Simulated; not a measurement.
Reaction: C3H3 (SMILES [C]#CC, doublet) → C3H3 (SMILES [CH]1C=C1, doublet)
Each species at its own B3LYP-D3(BJ)/def2-TZVP minimum.

Total energies in hartree. UHF or UKS for unpaired electrons; spin-orbit terms are left out. Correlated methods leave the cores frozen. No relativity. The UHF reference of C3H3 ([C]#CC, doublet) is spin-contaminated (<S^2> up to 0.09 over the pure value in the sets run). The determinant of C3H3 ([C]#CC, doublet) is a saddle point of the SCF energy; a lower one exists, which strains HF and MP2.

```csv
species,HF/cc-pVTZ,CCSD(T)/cc-pVTZ,HF/cc-pVQZ,CCSD(T)/cc-pVQZ,CCSD(T)/cc-pVDZ,CCSDT(Q)/cc-pVDZ
"1: C3H3 (SMILES [C]#CC, doublet)",-115.21917,-115.71511,-115.22648,-115.74646,-115.60687,-115.60955
"2: C3H3 (SMILES [CH]1C=C1, doublet)",-115.23476,-115.72816,-115.24229,-115.76099,-115.61460,-115.61640
```

**Question.** Work out the isomerisation energy (0 K, harmonic B3LYP-D3(BJ) zero-point energies) in kcal/mol: take Hartree-Fock from cc-pVQZ, extrapolate the CCSD(T) correlation energy as X^-3 (X = 3, 4), and add CCSDT(Q) - CCSD(T) in cc-pVDZ. The further terms named in the bracket sum to +0.00083 hartree. 1 hartree = 627.51 kcal/mol.

**Answer.** 
Species 1: correlation (64·(-0.51998) - 27·(-0.49594))/37 = -0.53752; step -0.00268; E1 = -115.22648 + (-0.53752) + (-0.00268) = -115.76668
Species 2: correlation (64·(-0.51870) - 27·(-0.49340))/37 = -0.53716; step -0.00180; E2 = -115.24229 + (-0.53716) + (-0.00180) = -115.78125
-1·E1 +1·E2 +0.00083 = -0.01374 hartree = -8.6 kcal/mol.
